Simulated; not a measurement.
Basis-set extrapolation for C$_{3}$H$_{4}$F$_{2}$, SMILES `C/C(F)=C\F` (PBE0-D4/def2-TZVP geometry, frozen core). Multiplicity 1, RHF reference.

|  | def2-TZVPP | def2-QZVPP |
| --- | --- | --- |
| HF | -314.906793 | -314.920700 |
| MP2 correlation | -0.983025 | -1.063126 |
| CCSD(T) correlation | -1.045875 | not run |

Energies in hartree. Use E(X) = E(∞) + A·exp(−7.88·√X) for Hartree–Fock and E(X) = E(∞) + B·X^(−2.97) for correlation, with X = 3 and 4, and add CCSD(T) minus MP2 of the smaller set to the MP2 limit.

Q: What is the CCSD(T) energy at the basis-set limit?

A: HF limit: -314.920700 + (-0.013907) × 0.13774 = -314.92262. MP2 limit: -1.063126 + (-0.080101) × 0.74074 = -1.12246. Higher-order term: -1.045875 − (-0.983025) = -0.06285. Total: -316.10793 hartree, 4.22 eV below CCSD(T)/def2-TZVPP.

Wall-clock times of runs on this molecule (9 atoms): PBE0-D4/def2-TZVPP single point, 2.6 s; PBE0-D4/def2-TZVP vibrational analysis, 1.8 min. They ran on 2 threads (processor not recorded). The program was a development build.
